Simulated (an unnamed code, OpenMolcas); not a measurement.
# Errors in the atomisation enthalpy at 298 K

6 molecules with nitrogen; the atomisation enthalpy at 298 K in kJ/mol, computed less measured. Shapes, held fixed at every level: PBE0-D4/def2-TZVP. Flexible molecules stand in one conformer, not always the lowest. Thermal terms are harmonic and unscaled (PBE0-D4/def2-TZVP); the spin-orbit lowering of the free atoms is taken from their spectra. Programs: unnamed code, OpenMolcas 26.06. Measured values: Active Thermochemical Tables, CRC Handbook of Chemistry and Physics.

Levels: A = B3LYP/6-31G* (spherical functions); B = wB97M-V/def2-TZVPP; C = B2PLYP/def2-TZVPP.

```csv
molecule,from tabulated heats,A,B,C
HCN (hydrogen cyanide),1278,-21,0,-4
C2N2 (bisisocyanide),1766,-6,+26,+2
CHNS (isothiocyanic acid),1557,-24,+14,0
H3NO (hydroxylamine),1419,-41,+7,-20
C2H7N (ethanamine),3480,-16,+12,-29
C4H11N (tert-butylamine),5859,-42,+12,-66
```

Q: Which level does best on this set, which worst, and which err to one side?

A: 
```json
{"level": "B3LYP/6-31G* (spherical functions)", "kind": "global hybrid", "mean error": "-25.0", "mean absolute error": "25.0", "worst case": "C4H11N"}
{"level": "wB97M-V/def2-TZVPP", "kind": "range-separated hybrid", "mean error": "+11.8", "mean absolute error": "11.8", "worst case": "C2N2"}
{"level": "B2PLYP/def2-TZVPP", "kind": "double hybrid", "mean error": "-19.5", "mean absolute error": "20.2", "worst case": "C4H11N"}
```

On this set wB97M-V/def2-TZVPP has the smallest mean absolute error and B3LYP/6-31G* (spherical functions) the largest. B3LYP/6-31G* (spherical functions) is too low in 6 of 6; wB97M-V/def2-TZVPP is too high in 5 of 6; B2PLYP/def2-TZVPP is too low in 4 of 6. Heats of the atoms come from ATcT where it has them. The levels differ in basis as well as in method. The set is small.

Time and hardware: timed runs behind this, on 1 to 4 threads of various AMD EPYC, Arm Neoverse and Intel Xeon processors (where recorded). Among them: wB97M-V/def2-TZVPP single point in the unnamed code (6 runs), 0.95 to 19 s each on 2 to 4 threads; PBE0-D4/def2-TZVP vibrational analysis in the unnamed code (6 runs), 3.6 s to 5.1 min each on 2 to 4 threads. The times give a sense of scale, and aren't a controlled comparison. Some hosts were shared, so the times are rough. The unnamed code was a development build.
